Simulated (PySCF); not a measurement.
PySCF input (CCSD(T)/cc-pVDZ):

```python
from pyscf import gto, scf, mp, cc as ccmod

mol = gto.M(
    atom='''
    S     0.00049414    0.06450114    1.16622654
    C    -0.00143610    1.37701627    0.02005522
    C     0.00130320   -1.23742310    0.00830037
    C    -0.00137378    0.74802200   -1.22132953
    C     0.00011948   -0.68488477   -1.24455526
    H     0.00253092   -2.28684857    0.26962575
    H    -0.00241967    1.31834414   -2.14933417
    H     0.00030568   -1.27989620   -2.15474108
    ''',
    basis='cc-pvdz',
    charge=-1,
    spin=0,
    verbose=4,
)

mf = scf.RHF(mol)
mf.conv_tol = 1e-10
mf.max_cycle = 100
mf.kernel()
mp2 = mp.MP2(mf, frozen=9).run()
cc = ccmod.CCSD(mf, frozen=9)
cc.max_cycle = 100
cc.kernel()
et = cc.ccsd_t()
print(f'E(CCSD(T)) = {cc.e_tot + et:.9f}')
```

Output:

```
PySCF version 2.14.0

[INPUT] verbose = 4
[INPUT] num. atoms = 8
[INPUT] num. electrons = 44
[INPUT] charge = -1
[INPUT] spin (= nelec alpha-beta = 2S) = 0
[INPUT] symmetry False subgroup None
[INPUT] Mole.unit = angstrom
[INPUT] Symbol           X                Y                Z      unit          X                Y                Z       unit  Magmom
[INPUT]  1 S      0.000494140000   0.064501140000   1.166226540000 AA    0.000933789267   0.121889489322   2.203848759799 Bohr   0.0
[INPUT]  2 C     -0.001436100000   1.377016270000   0.020055220000 AA   -0.002713835687   2.602183619370   0.037898873168 Bohr   0.0
[INPUT]  3 C      0.001303200000  -1.237423100000   0.008300370000 AA    0.002462691086  -2.338390759210   0.015685426033 Bohr   0.0
[INPUT]  4 C     -0.001373780000   0.748022000000  -1.221329530000 AA   -0.002596067955   1.413556715149  -2.307978319544 Bohr   0.0
[INPUT]  5 C      0.000119480000  -0.684884770000  -1.244555260000 AA    0.000225784477  -1.294244642186  -2.351868588287 Bohr   0.0
[INPUT]  6 H      0.002530920000  -2.286848570000   0.269625750000 AA    0.004782745643  -4.321517485653   0.509518823630 Bohr   0.0
[INPUT]  7 H     -0.002419670000   1.318344140000  -2.149334170000 AA   -0.004572513612   2.491309362525  -4.061652931469 Bohr   0.0
[INPUT]  8 H      0.000305680000  -1.279896200000  -2.154741080000 AA    0.000577651482  -2.418653285872  -4.071870510550 Bohr   0.0

nuclear repulsion = 191.432442032972
number of shells = 34
number of NR pGTOs = 166
number of NR cGTOs = 89
basis = cc-pvdz
ecp = {}

******** <class 'pyscf.scf.hf.RHF'> ********
method = RHF
initial guess = minao
damping factor = 0
level_shift factor = 0
DIIS = <class 'pyscf.scf.diis.CDIIS'>
diis_start_cycle = 1
diis_space = 8
diis_damp = 0
SCF conv_tol = 1e-10
SCF conv_tol_grad = None
SCF max_cycles = 100
direct_scf = True
direct_scf_tol = 1e-13
Set gradient conv threshold to 1e-05
Initial guess from minao.
init E= -551.881042407121
  HOMO = -0.199645187976479  LUMO = 0.050647260126353  gap/eV = 6.81080
cycle= 1 E= -550.610580952994  delta_E= 1.27  |g|= 0.394  |ddm|= 2.96
  HOMO = -0.0495830604674263  LUMO = 0.329991177788473  gap/eV = 10.32874
cycle= 2 E= -550.661851875181  delta_E= -0.0513  |g|= 0.219  |ddm|= 0.805
  HOMO = -0.0937230901210659  LUMO = 0.345141195572988  gap/eV = 11.94211
cycle= 3 E= -550.67566446092  delta_E= -0.0138  |g|= 0.0804  |ddm|= 0.358
  HOMO = -0.0957473993038001  LUMO = 0.343089180167595  gap/eV = 11.94135
cycle= 4 E= -550.678588320763  delta_E= -0.00292  |g|= 0.0178  |ddm|= 0.17
  HOMO = -0.093156273412943  LUMO = 0.346124489897051  gap/eV = 11.95344
cycle= 5 E= -550.678806300824  delta_E= -0.000218  |g|= 0.00758  |ddm|= 0.0493
  HOMO = -0.0936936119331353  LUMO = 0.34574813759835  gap/eV = 11.95782
cycle= 6 E= -550.678871633967  delta_E= -6.53e-05  |g|= 0.00381  |ddm|= 0.0257
  HOMO = -0.0935959060816534  LUMO = 0.3460632343731  gap/eV = 11.96373
cycle= 7 E= -550.678889345651  delta_E= -1.77e-05  |g|= 0.00143  |ddm|= 0.0137
  HOMO = -0.0935947421283307  LUMO = 0.346157043707915  gap/eV = 11.96626
cycle= 8 E= -550.678891431668  delta_E= -2.09e-06  |g|= 0.000578  |ddm|= 0.00436
  HOMO = -0.0936517784386703  LUMO = 0.346143372762398  gap/eV = 11.96744
cycle= 9 E= -550.678891708695  delta_E= -2.77e-07  |g|= 0.000164  |ddm|= 0.00176
  HOMO = -0.0936368331647524  LUMO = 0.346152094506263  gap/eV = 11.96727
cycle= 10 E= -550.678891738646  delta_E= -3e-08  |g|= 7.65e-05  |ddm|= 0.00052
  HOMO = -0.093649684506099  LUMO = 0.34614439271165  gap/eV = 11.96741
cycle= 11 E= -550.678891745359  delta_E= -6.71e-09  |g|= 3.39e-05  |ddm|= 0.000257
  HOMO = -0.0936461227772445  LUMO = 0.346146026692877  gap/eV = 11.96735
cycle= 12 E= -550.678891746769  delta_E= -1.41e-09  |g|= 9.23e-06  |ddm|= 0.000141
  HOMO = -0.093646031376156  LUMO = 0.346144911415211  gap/eV = 11.96732
cycle= 13 E= -550.678891746864  delta_E= -9.5e-11  |g|= 5.51e-06  |ddm|= 3.18e-05
  HOMO = -0.0936460771527514  LUMO = 0.346144972330238  gap/eV = 11.96732
Extra cycle  E= -550.678891746875  delta_E= -1.09e-11  |g|= 3.23e-06  |ddm|= 1.07e-05
converged SCF energy = -550.678891746875

******** <class 'pyscf.mp.mp2.RMP2'> ********
nocc = 13, nmo = 80
frozen orbitals 9
E(RMP2) = -551.344003817709  E_corr = -0.665112070834237
E(SCS-RMP2) = -551.320873248526  E_corr = -0.641981501650663
E_corr(same-spin) = -0.180176519250486
E_corr(oppo-spin) = -0.484935551583751

******** <class 'pyscf.cc.ccsd.CCSD'> ********
CC2 = 0
CCSD nocc = 13, nmo = 80
frozen orbitals 9
max_cycle = 100
direct = 0
conv_tol = 1e-07
conv_tol_normt = 1e-05
diis_space = 6
diis_start_cycle = 0
diis_start_energy_diff = 1e+09
Init t2, MP2 energy = -551.344003850283  E_corr(MP2) -0.66511210340819
Init E_corr(CCSD) = -0.66511210341387
cycle = 1  E_corr(CCSD) = -0.669252244479353  dE = -0.00414014107  norm(t1,t2) = 0.0796077
cycle = 2  E_corr(CCSD) = -0.69091369372226  dE = -0.0216614492  norm(t1,t2) = 0.0265806
cycle = 3  E_corr(CCSD) = -0.691377761725257  dE = -0.000464068003  norm(t1,t2) = 0.0142269
cycle = 4  E_corr(CCSD) = -0.694656421883587  dE = -0.00327866016  norm(t1,t2) = 0.00636181
cycle = 5  E_corr(CCSD) = -0.69483634610664  dE = -0.000179924223  norm(t1,t2) = 0.00229622
cycle = 6  E_corr(CCSD) = -0.694567092536704  dE = 0.00026925357  norm(t1,t2) = 0.00101839
cycle = 7  E_corr(CCSD) = -0.694532460331722  dE = 3.4632205e-05  norm(t1,t2) = 0.000323827
cycle = 8  E_corr(CCSD) = -0.694553419398634  dE = -2.09590669e-05  norm(t1,t2) = 0.000150843
cycle = 9  E_corr(CCSD) = -0.69455293768411  dE = 4.81714524e-07  norm(t1,t2) = 5.58879e-05
cycle = 10  E_corr(CCSD) = -0.69455462829527  dE = -1.69061116e-06  norm(t1,t2) = 1.67593e-05
cycle = 11  E_corr(CCSD) = -0.694554169005271  dE = 4.59289999e-07  norm(t1,t2) = 8.37899e-06
cycle = 12  E_corr(CCSD) = -0.694553952446008  dE = 2.16559263e-07  norm(t1,t2) = 3.88486e-06
cycle = 13  E_corr(CCSD) = -0.694554069834199  dE = -1.17388192e-07  norm(t1,t2) = 1.63735e-06
cycle = 14  E_corr(CCSD) = -0.694554059306526  dE = 1.05276733e-08  norm(t1,t2) = 6.20759e-07
CCSD converged
E(CCSD) = -551.3734458061817  E_corr = -0.6945540593065261
CCSD(T) correction = -0.0320992915711043
E(CCSD(T)) = -551.405545098
```
